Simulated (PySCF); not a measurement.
# Telling isomers of C8H6N2 apart by NMR

[PySCF 2.14: GIAO PBE0/pcSseg-1 shieldings; geometry: GFN2-xTB; no solvent; non-relativistic Hamiltonian; rapidly exchanging positions averaged; one conformer]

Shifts are taken against calculated references (same method and geometry level): $^{1}$H and $^{13}$C against TMS. Where no couplings were computed, multiplicities follow the n + 1 count of equivalent neighbours, and m marks all less simple cases (inequivalent or close neighbours, rings, F or P nearby). Shifts are as computed. Against solution values, carbons near 30 ppm lie about +3 ppm off and those near 130 ppm about +5 ppm. Of 1211 compounds with measured shifts, 218 miss one by over three times the rms of a fit or turn the order of signals round; such compounds aren't used in these exercises.

(1) Tabulate the signals of `c1ccc2nccnc2c1`, `N#C[C@@]12CC=C[C@]1(C#N)C2`, `c1cnc2ncccc2c1` and their relative energies.

(2) What is the quickest way to tell c1ccc2nccnc2c1 from N#C[C@@]12CC=C[C@]1(C#N)C2?

(3) What is the quickest way to tell c1ccc2nccnc2c1 from c1cnc2ncccc2c1?

(4) What is the quickest way to tell N#C[C@@]12CC=C[C@]1(C#N)C2 from c1cnc2ncccc2c1?

Answers

(1) 
```tsv
SMILES	carbon types	δC	δH	E rel. (kcal/mol)
c1ccc2nccnc2c1	2×C 6×CH	149.6, 147.6, 137.9, 135.8	9.10 (s, 2H), 8.66 (d, 2H), 8.20 (m, 2H)	0.7
N#C[C@@]12CC=C[C@]1(C#N)C2	4×C 2×CH 2×CH2	140.3, 140.3, 123.0, 121.5, 44.7, 35.6, 33.7, 24.9	6.18 (d, 1H), 5.78 (m, 1H), 3.16 (m, 1H), 2.76 (m, 1H), 1.92 (m, 1H), 0.75 (m, 1H)	53.0
c1cnc2ncccc2c1	2×C 6×CH	160.0, 158.8, 143.1, 126.5, 126.5	9.62 (d, 2H), 8.45 (d, 2H), 7.66 (m, 2H)	0.0
```

Energies are electronic energies at PBE0/pcSseg-1 on these geometries, without zero-point or thermal terms, each for the one conformer computed, which needn't be the lowest.

(2) Count the carbon signals: 4 against 8. The first has a ring-fusion aromatic carbon (C) at 147.6 ppm, the second an allylic sp3 CH2 at 44.7 ppm. Their most deshielded carbons lie at 149.6 and 140.3 ppm. In the proton spectra the most deshielded non-exchanging signals are 9.10 (s, 2H) and 6.18 (d, 1H).

(3) Count the carbon signals: 4 against 5. The first has a ring-fusion aromatic carbon (C) at 147.6 ppm, the second a ring-fusion aromatic carbon (C) at 126.5 ppm. Their most deshielded carbons lie at 149.6 and 160.0 ppm. In the proton spectra the most deshielded non-exchanging signals are 9.10 (s, 2H) and 9.62 (d, 2H).

(4) Count the carbon signals: 8 against 5. The first has an allylic sp3 CH2 at 44.7 ppm, the second a ring-fusion aromatic carbon (C) at 160.0 ppm. Their most deshielded carbons lie at 140.3 and 160.0 ppm. In the proton spectra the most deshielded non-exchanging signals are 6.18 (d, 1H) and 9.62 (d, 2H).

Timing: 3 timed runs behind this (PBE0/pcSseg-1 NMR shielding; inputs of 16 atoms) took 28 to 43 s of wall time each, on one thread (processor not recorded).
